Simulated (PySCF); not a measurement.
# Simulated absorption spectrum

Compound: C2HF3.
InChI=1S/C2HF3/c3-1-2(4)5/h1H

Computed with TDDFT CAM-B3LYP/def2-SVPD, vertical, gas phase, core orbitals frozen in the response (PySCF 2.14.0, density-fitted response routines). Isolated species at its GFN2-xTB geometry, gas phase.

Computed states:

```csv
state,E (eV),f
S1,6.68,0.013
S2,7.42,0.0090
S3,7.92,0.351
S4,8.40,0.0001
S5,9.44,0.0076
S6,9.73,0.013
S7,10.04,0.0019
S8,10.34,0.0003
```

Broadening: Gaussians 0.5 eV wide at half height, area fixed by f = 4.319×10⁻⁹ ∫ε dν̃. The width is an assumption, not a result. The curve ends short of the highest state used, and states not computed would add to its high-energy end.

**Question.** What does the envelope look like, and where are its maxima?

**Answer.** 
λ (nm), ε (L mol⁻¹ cm⁻¹) and a bar:
```
    127.3        868 #
    130.8        740 #
    134.4        279 
    137.9         44 
    141.5         12 
    145.1        270 
    148.6       2700 ####
    152.2      10972 ##################
    155.8      18737 ##############################
    159.3      15320 #########################
    162.9       6720 ###########
    166.4       2064 ###
    170.0        645 #
    173.6        291 
    177.1        290 
    180.7        497 #
    184.2        682 #
    187.8        659 #
    191.4        451 #
    194.9        232 
    198.5         89 
    202.1         27 
    205.6          7 
    209.2          1
```

Maxima: 186 nm (6.68 eV), ε about 700, made up of S1 (100%); 156 nm (7.92 eV), ε about 19000, made up of S3 (100%); 128 nm (9.66 eV), ε about 900, made up of S5 (27%) and S6 (71%) (ε in L mol⁻¹ cm⁻¹; maxima over ε = 5, shares over 10%).

**Question.** What would ε be at 7.92 eV, the highest of these maxima, with half the width (0.25 eV)?

**Answer.** About 37900 L mol⁻¹ cm⁻¹ against 19000, a factor of about 2.00; a lone state at its own centre would give exactly 2.

**Question.** Coming from long wavelengths, where does ε first pass 100 L mol⁻¹ cm⁻¹?

**Answer.** At about 198 nm (6.26 eV), 0.42 eV below S1.

**Question.** On this curve, what absorbance would a 10⁻⁴ mol/L sample give at 193 nm over a 1 cm path?

**Answer.** 193 nm is 6.424 eV, where ε is about 340 L mol⁻¹ cm⁻¹, so A = ε c l ≈ 0.034 (Beer–Lambert, with the gas-phase spectrum and the assumed width).

Time and hardware: the TDDFT CAM-B3LYP/def2-SVPD run behind this (6 atoms in its input) took 6.7 s of wall time on one thread (processor not recorded).
